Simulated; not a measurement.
Two isomers of C6H4F2: A = `Fc1cccc(F)c1`, B = `Fc1ccccc1F`.

Program: an electronic-structure code. Geometries: PBE0-D4/def2-TZVP. ΔE: electronic, gas phase. CBS: MP2 limit from def2 TZ/QZ plus the TZ coupled-cluster correction, frozen cores. DFT in def2-TZVPP. B3LYP here is the variant with VWN-RPA as its local correlation; programs differ in this.

A:

```xyz
12

F    -1.848    1.788   -0.778
C    -0.938    0.891   -0.387
C    -1.365   -0.304    0.160
C    -0.406   -1.222    0.559
C     0.947   -0.955    0.416
C     1.319    0.255   -0.137
F     2.618    0.530   -0.283
C     0.399    1.200   -0.549
H    -2.424   -0.498    0.265
H    -0.719   -2.165    0.991
H     1.707   -1.661    0.723
H     0.711    2.141   -0.980
```

B:

```xyz
12

F    -2.592    0.207   -0.626
C    -1.303    0.122   -0.301
C    -0.735    1.046    0.551
C     0.610    0.937    0.874
C     1.374   -0.091    0.345
C     0.799   -1.019   -0.511
C    -0.539   -0.907   -0.830
F    -1.112   -1.786   -1.651
H    -1.356    1.839    0.949
H     1.059    1.662    1.543
H     2.424   -0.177    0.598
H     1.370   -1.833   -0.940
```

Q: Which is lower in electronic energy at CCSD(T)/CBS, and by how much? (An estimate is asked.)

A: Computed: A, by 3.6 kcal/mol.

Q: Give E(B) − E(A) in kcal/mol with CCSD(T)/def2-TZVPP, LDA (SPW92), HF/def2-TZVPP, BLYP-D4, PBE-D4, B3LYP, PBE0-D4. (Estimate.)

A: Computed: CCSD(T)/def2-TZVPP 3.7, LDA (SPW92) 3.9, HF/def2-TZVPP 4.2, BLYP-D4 3.6, PBE-D4 3.7, B3LYP 3.8, PBE0-D4 3.8. None reverses the order clearly.

Q: Does the order hold for the free energy at 298.15 K (harmonic terms from PBE0-D4)? (Best estimate.)

A: The calculation gave: Yes: G(B) − G(A) = +3.7 kcal/mol.

Largest T1 diagnostic: 0.012.

Leaving LDA and LC-ωPBE aside and taking each functional with its dispersion term where it has one, the values, not all of them listed here, spread over 0.5 kcal/mol, from revPBE-D4 to r2SCAN0-D4.

Wall-clock times of runs on species here (12 atoms): PBE-D4/def2-TZVPP single point (2 runs), 2.3 to 4.2 s each; revPBE-D4/def2-TZVPP single point (2 runs), 2.5 to 4.4 s each; PBE0-D4/def2-TZVPP single point (2 runs), 2.1 to 5.5 s each; LC-wPBE/def2-TZVPP single point (2 runs), 3.4 to 6.5 s each; CCSD(T)/def2-TZVPP single point (2 runs), 5.5 to 15 s each; PBE0-D4/def2-TZVP vibrational analysis (2 runs), 99 s to 1.7 min each. They ran on one NVIDIA H100 GPU, with 2 threads of AMD EPYC 7R13. The hosts and some GPUs were shared with other jobs. The program was a development build.
